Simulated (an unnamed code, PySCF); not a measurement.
Dimer: CH4O (SMILES CO) (first 6 atoms) with CH5N (SMILES CN); geometry from B3LYP-D3(BJ)/def2-TZVP.
(charge 0, multiplicity 1):
```xyz
13

C      0.737     0.277     0.262
O      0.502    -0.914     0.981
H     -0.194     0.767    -0.055
H      1.303     0.021    -0.635
H      1.327     1.005     0.836
H      0.008    -0.687     1.796
C      0.549     0.053     4.288
N     -0.663    -0.225     3.509
H      1.056     0.918     3.860
H      1.228    -0.796     4.202
H      0.368     0.249     5.350
H     -1.304     0.558     3.542
H     -1.156    -1.029     3.881
```

Quantity: the interaction energy.

Counterpoise-corrected where a basis set is named; no monomer relaxation.

Frozen-core correlation. CBS(a, b) extrapolates the correlation energy as X⁻³ and adds the Hartree–Fock energy of set b.

The values were computed with the unnamed code (Gaussian orbitals); PySCF for the dispersion terms. Values without a source in brackets are computed.

Costs are ratios of core time to PBE/def2-TZVPPD (roughly 12 s), for whole runs (searches for the state included, and forces where a run took them) on one shared machine, so rough; each difference counts from -7.60 kcal/mol (MP2/CBS(aug-cc-pVDZ, aug-cc-pVTZ) + ΔCCSD(T)/aug-cc-pVDZ, a level with limits of its own).

| level | basis functions | cost | difference (kcal/mol) |
|---|---|---|---|
| PBE/def2-TZVPPD | 304 | ×1 | 0.12 |
| revPBE-D3(BJ)/def2-TZVPPD | 304 | ×1 | -0.21 |
| BHLYP/def2-TZVPPD | 304 | ×1 | 0.87 |
| PBE0/def2-TZVPPD | 304 | ×1 | 0.26 |
| PBE0-D3(BJ)/def2-TZVPPD | 304 | ×1 | -0.87 |
| r2SCAN/def2-TZVPPD | 304 | ×2 | -0.25 |
| r2SCAN-D3(BJ)/def2-TZVPPD | 304 | ×2 | -0.75 |
| CAM-B3LYP-D3(BJ)/def2-TZVPPD | 304 | ×2 | -0.70 |
| MP2/aug-cc-pVTZ | 391 | ×2 | 0.00 |
| B97M-V/def2-TZVPPD | 304 | ×3 | 0.11 |
| wB97M-V/def2-TZVPPD | 304 | ×3 | -0.06 |
| CCSD(T)/aug-cc-pVDZ | 173 | ×20 | 0.80 |

The unnamed code is a quantum-chemistry and plane-wave program.
